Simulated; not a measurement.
Born–Oppenheimer molecular dynamics of BH₄NO (7 atoms, charge 0, multiplicity 1). It starts from a relaxed structure.

These are results of RKS r2SCAN-D4/def2-SVP, not measurements.

```
ensemble        : NVT, Nosé–Hoover chain
time step       : 0.25 fs
steps asked     : 150
set temperature : 1000 K
thermostat      : time constant 1 fs, chain length 1
seed            : 468129
```

Frames 0.25 fs apart, positions in Å.

Velocities at 25 fs (Å/ps):

```
B 0.51 -4.09 3.78
O -0.64 1.31 -3.44
H 4.21 0.22 20.16
N 0.01 4.13 1.08
H -18.70 -16.07 -3.79
H 15.65 -13.19 -18.66
H 3.36 -5.21 1.24
```

```xyz
7
Properties=species:S:1:pos:R:3 time_fs=25 energy_less_start_eV=0.913 T=215
B 0.103 0.048 0.075
O -0.123 -0.541 1.369
H -1.037 -0.488 1.497
N 1.358 0.004 -0.883
H 2.314 -0.245 -0.680
H 1.219 0.700 -1.661
H -0.792 0.666 -0.516
7
Properties=species:S:1:pos:R:3 time_fs=25.25 energy_less_start_eV=0.905 T=188
B 0.103 0.047 0.076
O -0.123 -0.541 1.368
H -1.037 -0.488 1.502
N 1.358 0.005 -0.883
H 2.310 -0.248 -0.681
H 1.223 0.696 -1.665
H -0.791 0.665 -0.516
7
Properties=species:S:1:pos:R:3 time_fs=25.5 energy_less_start_eV=0.891 T=191
B 0.103 0.046 0.077
O -0.123 -0.540 1.367
H -1.038 -0.488 1.507
N 1.357 0.006 -0.882
H 2.306 -0.252 -0.682
H 1.227 0.692 -1.668
H -0.790 0.663 -0.515
7
Properties=species:S:1:pos:R:3 time_fs=25.75 energy_less_start_eV=0.872 T=222
B 0.104 0.045 0.078
O -0.123 -0.540 1.366
H -1.040 -0.487 1.512
N 1.357 0.007 -0.882
H 2.302 -0.256 -0.683
H 1.231 0.688 -1.670
H -0.789 0.662 -0.514
7
Properties=species:S:1:pos:R:3 time_fs=26 energy_less_start_eV=0.848 T=284
B 0.104 0.044 0.078
O -0.122 -0.540 1.365
H -1.044 -0.487 1.518
N 1.357 0.008 -0.881
H 2.299 -0.260 -0.683
H 1.235 0.683 -1.672
H -0.788 0.660 -0.513
7
Properties=species:S:1:pos:R:3 time_fs=26.25 energy_less_start_eV=0.820 T=392
B 0.105 0.043 0.079
O -0.122 -0.539 1.363
H -1.049 -0.487 1.524
N 1.356 0.009 -0.881
H 2.296 -0.264 -0.683
H 1.240 0.676 -1.673
H -0.787 0.658 -0.511
7
Properties=species:S:1:pos:R:3 time_fs=26.5 energy_less_start_eV=0.789 T=565
B 0.106 0.042 0.080
O -0.121 -0.539 1.362
H -1.055 -0.486 1.532
N 1.355 0.010 -0.880
H 2.293 -0.269 -0.684
H 1.246 0.669 -1.674
H -0.786 0.655 -0.509
7
Properties=species:S:1:pos:R:3 time_fs=26.75 energy_less_start_eV=0.758 T=833
B 0.107 0.041 0.080
O -0.121 -0.538 1.360
H -1.063 -0.485 1.540
N 1.353 0.012 -0.879
H 2.289 -0.274 -0.684
H 1.253 0.660 -1.675
H -0.785 0.652 -0.506
7
Properties=species:S:1:pos:R:3 time_fs=27 energy_less_start_eV=0.730 T=1219
B 0.109 0.039 0.081
O -0.120 -0.537 1.357
H -1.072 -0.484 1.550
N 1.351 0.014 -0.877
H 2.286 -0.281 -0.684
H 1.261 0.649 -1.675
H -0.783 0.649 -0.502
7
Properties=species:S:1:pos:R:3 time_fs=27.25 energy_less_start_eV=0.711 T=1696
B 0.111 0.037 0.081
O -0.119 -0.536 1.354
H -1.082 -0.483 1.562
N 1.349 0.016 -0.876
H 2.282 -0.289 -0.684
H 1.271 0.635 -1.675
H -0.781 0.644 -0.498
7
Properties=species:S:1:pos:R:3 time_fs=27.5 energy_less_start_eV=0.707 T=2127
B 0.113 0.035 0.082
O -0.118 -0.535 1.351
H -1.094 -0.481 1.576
N 1.345 0.019 -0.874
H 2.279 -0.299 -0.683
H 1.283 0.620 -1.675
H -0.779 0.639 -0.492
7
Properties=species:S:1:pos:R:3 time_fs=27.75 energy_less_start_eV=0.721 T=2295
B 0.115 0.032 0.082
O -0.116 -0.534 1.347
H -1.105 -0.480 1.591
N 1.342 0.022 -0.871
H 2.275 -0.310 -0.683
H 1.295 0.603 -1.675
H -0.776 0.633 -0.486
```

Of the whole run (38 fs, mean temperature of the second half 997 K): The conserved energy stayed within 0.71 meV per atom of its start (net change 0.31 meV per atom), so the integration is sound. A run of 0.037 ps of so small a system gives no equilibrium averages.

Time of the run: 5.4 min on 1 thread of Arm Neoverse V1, on a shared host, peak memory 0.11 GiB.
